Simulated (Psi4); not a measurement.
# singlet MgSH+ at 4 levels

We compute a comparison of 4 runs (B3LYP/def2-TZVPPD, PBE0/def2-TZVPPD, TPSS/def2-TZVPPD, revPBE/def2-TZVPPD) of singlet MgSH+. 

Program for the calculation: Psi4 1.11.

### Step 1. The structure to begin with

The species is MgSH+ (3 atoms), meant as a singlet with charge +1. As SMILES of the parent species, `[Mg][SH]`. The shape is that of a PBE0-D4/def2-TZVP optimisation. That shape belongs to the parent species and isn't relaxed for this state.

Bond lengths: Mg1–S2 2.325 Å, S2–H3 1.346 Å. Angles: Mg1–S2–H3 91.4°.

### Step 2. The energy at B3LYP/def2-TZVPPD (run 1)

hmgs.in

```
memory 1600 mb

molecule system {
  1 1
  Mg     2.58155486    -1.07034088     1.28180123
  S     -1.28614760    -0.79066141    -0.78461429
  H     -1.31600527     1.73873701    -0.52232030
  units bohr
  symmetry c1
  no_reorient
  no_com
}

set basis def2-TZVPPD
set puream true
set e_convergence 1e-09
set d_convergence 1e-08
set scf_type pk
set dft_radial_points 99
set dft_spherical_points 590

e, wfn = energy('b3lyp', return_wfn=True)
oeprop(wfn, 'DIPOLE', 'QUADRUPOLE', 'MAYER_INDICES')
```

Command:

```sh
psi4 hmgs.in hmgs.out -n 1
```

hmgs.out:

```text
[...]
  Running in c1 symmetry.
[...]
  Nuclear repulsion =   52.325487322439344
[...]
  Multiplicity = 1
[...]
  Nalpha       = 14
  Nbeta        = 14
[...]
    Number of basis functions: 103
[...]
   @RKS iter   1:  -598.52174339112696    1.65016e-02   5.60118e-03 DIIS/ADIIS
[...]
   @RKS iter  13:  -598.66494874111754   -1.13687e-12   7.74249e-10 DIIS
[...]
    Orbital Energies [Eh]
    ---------------------
    Doubly Occupied:
       1A    -89.039875     2A    -47.154071     3A     -8.115830
       4A     -6.077525     5A     -6.076650     6A     -6.070721
       7A     -3.428085     8A     -2.172667     9A     -2.171812
      10A     -2.169977    11A     -0.889913    12A     -0.578412
      13A     -0.497007    14A     -0.440508
[...]
  @RKS Final Energy:  -598.66494874111754
   => Energetics <=
    Nuclear Repulsion Energy =             52.3254873224393435
    One-Electron Energy =                -927.9078448786004856
    Two-Electron Energy =                 311.0417415731857886
    DFT Exchange-Correlation Energy =     -34.1243327581421880
    Empirical Dispersion Energy =           0.0000000000000000
    VV10 Nonlocal Energy =                  0.0000000000000000
    Total Energy =                       -598.6649487411175414
[...]
 Multipole Moments:
 ------------------------------------------------------------------------------------
     Multipole            Electronic (a.u.)      Nuclear  (a.u.)        Total (a.u.)
 ------------------------------------------------------------------------------------
 L = 1.  Multiply by 2.5417464519 to convert [e a0] to [Debye]
 Dipole X            :         -5.7755150            9.0842914            3.3087765
 Dipole Y            :         22.8801625          -23.7559361           -0.8757737
 Dipole Z            :         -0.6079171            2.3054658            1.6975487
 Magnitude           :                                                    3.8205566
 L = 2.  Multiply by 1.3450342976 to convert [e a0^2] to [Debye ang]
 Quadrupole XX       :       -111.0482354          108.1717862           -2.8764492
 Quadrupole XY       :         14.5958927          -19.1753951           -4.5795024
[...]
```

Run time: 9.6 s. Hardware: 1 thread of Intel Xeon Platinum 8488C (Sapphire Rapids), shared host; peak memory 0.63 GiB.

### Step 3. Energy and forces at PBE0/def2-TZVPPD (run 2)

run.py

```python
import psi4

psi4.set_memory(1600000000)
psi4.set_num_threads(1)
psi4.set_output_file('run.log', False)

molecule = psi4.geometry("""
1 1
Mg
S 1 2.325216
H 2 1.34577 1 91.44038
symmetry c1
no_reorient
no_com
""")

psi4.set_options({
    'puream': True,
    'e_convergence': 1e-09,
    'd_convergence': 1e-08,
    'scf_type': 'pk',
    'dft_radial_points': 99,
    'dft_spherical_points': 590,
})

E, wfn = psi4.gradient("pbe0/def2-TZVPPD", return_wfn=True)
print('gradient / Eh bohr^-1')
print(E.np.round(6))
print(f'energy = {wfn.energy():.10f} Eh')
```

Command:

```sh
python run.py
```

run.log:

```text
[...]
  Running in c1 symmetry.
[...]
  Nuclear repulsion =   52.325478491246116
[...]
  Multiplicity = 1
[...]
  Nalpha       = 14
  Nbeta        = 14
[...]
    Number of basis functions: 103
[...]
   @RKS iter   1:  -598.25712553531753   -1.53456e-02   5.19979e-03 ADIIS/DIIS
[...]
   @RKS iter  12:  -598.38109378929698   -1.70530e-12   1.74697e-09 DIIS
[...]
    Orbital Energies [Eh]
    ---------------------
    Doubly Occupied:
       1A    -89.200173     2A    -47.264382     3A     -8.178459
       4A     -6.113576     5A     -6.112690     6A     -6.107149
       7A     -3.475132     8A     -2.198132     9A     -2.197281
      10A     -2.195076    11A     -0.901910    12A     -0.583905
      13A     -0.501317    14A     -0.445924
[...]
  @RKS Final Energy:  -598.38109378929698
   => Energetics <=
    Nuclear Repulsion Energy =             52.3254784912461162
    One-Electron Energy =                -927.9513609928203550
    Two-Electron Energy =                 309.0299463924773704
    DFT Exchange-Correlation Energy =     -31.7851576802002320
    Empirical Dispersion Energy =           0.0000000000000000
    VV10 Nonlocal Energy =                  0.0000000000000000
    Total Energy =                       -598.3810937892969832
[...]
 Multipole Moments:
 ------------------------------------------------------------------------------------
     Multipole            Electronic (a.u.)      Nuclear  (a.u.)        Total (a.u.)
 ------------------------------------------------------------------------------------
 L = 1.  Multiply by 2.5417464519 to convert [e a0] to [Debye]
 Dipole X            :         -1.0272655            1.2379416            0.2106761
 Dipole Y            :          4.4682667           -0.9557479            3.5125188
 Dipole Z            :         -0.0000000            0.0000000           -0.0000000
 Magnitude           :                                                    3.5188312
[...]
  -Total Gradient:
     Atom            X                  Y                   Z
    ------   -----------------  -----------------  -----------------
       1       -0.000006990135     0.018587590561    -0.000000000013
       2        0.001776810423    -0.018617993172     0.000000000012
       3       -0.001769519167     0.000032662477     0.000000000001
[...]
```

Standard output:

```text
gradient / Eh bohr^-1
[[-7.0000e-06  1.8588e-02 -0.0000e+00]
 [ 1.7770e-03 -1.8618e-02  0.0000e+00]
 [-1.7700e-03  3.3000e-05  0.0000e+00]]
energy = -598.3810937893 Eh
```

Wall time 14 s (1 thread of Intel Xeon Platinum 8488C (Sapphire Rapids), shared host); peak memory 0.63 GiB.

Run 3 isn't shown in full; the table further down has it.

### Step 4. Energy and gradient at revPBE/def2-TZVPPD (run 4)

hmgs_ase.py

```python
import numpy as np
from ase.calculators.psi4 import Psi4
from ase import Atoms

mol = Atoms(['Mg', 'S', 'H'], positions=[
    [1.366100, -0.566400, 0.678300],
    [-0.680600, -0.418400, -0.415200],
    [-0.696400, 0.920100, -0.276400],
])
calc = Psi4(atoms=mol, method='revpbe', basis='def2-TZVPPD', memory='1600MB', num_threads=1, charge=1, multiplicity=1, label='calc')
calc.psi4.set_options({'puream': True, 'e_convergence': 1e-09, 'd_convergence': 1e-08, 'scf_type': 'pk', 'dft_radial_points': 99, 'dft_spherical_points': 590})
mol.calc = calc

forces = mol.get_forces()
print(f'energy: {mol.get_potential_energy():.6f} eV')
print('forces / eV A^-1')
print(np.round(forces, 5))
```

Command:

```sh
python hmgs_ase.py
```

calc.dat:

```text
[...]
  Running in c1 symmetry.
[...]
  Nuclear repulsion =   52.325487327592256
[...]
  Multiplicity = 1
[...]
  Nalpha       = 14
  Nbeta        = 14
[...]
    Number of basis functions: 103
[...]
   @RKS iter   1:  -598.35025464072862    8.24146e-02   6.05010e-03 ADIIS/DIIS
[...]
   @RKS iter  12:  -598.51543907140558   -8.24230e-11   2.69699e-09 DIIS
[...]
    Orbital Energies [Eh]
    ---------------------
    Doubly Occupied:
       1A    -88.243732     2A    -46.570407     3A     -7.857276
       4A     -5.872003     5A     -5.871040     6A     -5.863939
       7A     -3.254580     8A     -2.041688     9A     -2.040591
      10A     -2.038395    11A     -0.824053    12A     -0.536975
      13A     -0.464870    14A     -0.404303
[...]
  @RKS Final Energy:  -598.51543907140558
   => Energetics <=
    Nuclear Repulsion Energy =             52.3254873275922563
    One-Electron Energy =                -927.8175891107418920
    Two-Electron Energy =                 319.1762374310443420
    DFT Exchange-Correlation Energy =     -42.1995747193002373
    Empirical Dispersion Energy =           0.0000000000000000
    VV10 Nonlocal Energy =                  0.0000000000000000
    Total Energy =                       -598.5154390714055808
[...]
 Multipole Moments:
 ------------------------------------------------------------------------------------
     Multipole            Electronic (a.u.)      Nuclear  (a.u.)        Total (a.u.)
 ------------------------------------------------------------------------------------
 L = 1.  Multiply by 2.5417464519 to convert [e a0] to [Debye]
 Dipole X            :          3.7583329           -0.8284072            2.9299257
 Dipole Y            :         -1.3059993            1.2904954           -0.0155040
 Dipole Z            :          1.8941147           -0.3071102            1.5870045
 Magnitude           :                                                    3.3321597
[...]
  -Total Gradient:
     Atom            X                  Y                   Z
    ------   -----------------  -----------------  -----------------
       1        0.010650084721    -0.000790977903     0.005687774665
       2       -0.010702185781     0.008066569757    -0.004914991345
       3        0.000054191979    -0.007274830147    -0.000771565693
[...]
```

On the terminal:

```text
energy: -16286.434654 eV
forces / eV A^-1
[[-0.54765  0.04067 -0.29248]
 [ 0.55033 -0.4148   0.25274]
 [-0.00279  0.37409  0.03968]]
```

Run time: 13 s. Hardware: 1 thread of Intel Xeon Platinum 8488C (Sapphire Rapids), shared host; peak memory 0.65 GiB.

### Step 5. The series

```csv
run,level,task,energy (Eh),HOMO energy (eV),LUMO energy (eV),HOMO–LUMO gap (eV),wall time
1,B3LYP/def2-TZVPPD,energy,-598.664949,-11.99,-9.56,2.43,9.6 s
2,PBE0/def2-TZVPPD,gradient,-598.381094,-12.13,-9.19,2.95,14 s
3,TPSS/def2-TZVPPD,energy,-598.672525,-11.05,-9.66,1.40,19 s
4,revPBE/def2-TZVPPD,gradient,-598.515439,-11.00,-9.80,1.20,13 s
```

### Step 6. Summary of results

| quantity | value |
| --- | --- |
| run 4: total energy | -598.51544 Eh |
| run 4: HOMO energy | -11.00 eV |
| run 4: LUMO energy | -9.80 eV |
| run 4: HOMO–LUMO gap | 1.20 eV |
| run 4: largest force on an atom | 0.734 eV/Å |

In words: The HOMO–LUMO gap runs from 1.20 eV (revPBE/def2-TZVPPD) to 2.95 eV (PBE0/def2-TZVPPD). Totals of different functionals can't be ranked against each other. All runs together took 55 s, the longest 19 s.
